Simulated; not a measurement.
Input file for the program: R-wB97M-V/def2-TZVPPD on CH4O (SMILES CO) with ghost functions, monomers drawn apart or pushed together. Files ending in .json are basis or fitting sets from the Basis Set Exchange.

Input:
```yaml
crystal:
  periodic: [false, false, false]
  atoms:
    - {symbol: C, position_ang: [-0.39292802, 0.17128804, 3.39381158]}
    - {symbol: O, position_ang: [0.48837426, 0.21858280, 2.25637587]}
    - {symbol: H, position_ang: [-0.46504034, -0.84349416, 3.78710779]}
    - {symbol: H, position_ang: [-1.36751623, 0.49111405, 3.03499846]}
    - {symbol: H, position_ang: [-0.04273643, 0.85869396, 4.16381200]}
    - {symbol: H, position_ang: [1.38602702, -0.01323974, 2.52170235]}
basis:
  gaussian:
    orbitals: def2-TZVPPD.json
    ghost_atoms:
      - {symbol: Ga, position_ang: [-0.06008883, -0.85086794, 0.70335088]}
      - {symbol: H, position_ang: [-1.29184569, 0.02847900, 0.26727584]}
      - {symbol: H, position_ang: [-0.34587416, -2.20267583, 1.47657984]}
      - {symbol: H, position_ang: [1.33152400, -0.68724886, -0.02212534]}
hamiltonian:
  xc: {name: wB97M-V}
scf: {lower_state_search: off}
```

The head of its log:

```
WARN dft: RAYON_NUM_THREADS=1 ignored (pool sized by the plan → 1); use --threads N
Functional definition: wB97M-V
these checks for a lower state are left out or cut short: stability, starts, cluster_reference, orbital_swaps, neighbouring_geometries, increment
integrals: 0.24 GiB planned
1120 factors; their error is unknown
integrals: 0.27 GiB planned
362 factors; integrals over basis functions are off by at most 2.2e-5 eV
mean field: 1.74 GiB planned
mean field evaluation 1: about -3145.9329 eV, gradient 4.1e1 eV
mean field evaluation 2: about -3146.0402 eV, gradient 4.2e1 eV
```

**Question.** What total energy does the run end on?

**Answer.** -115.7193 hartree.
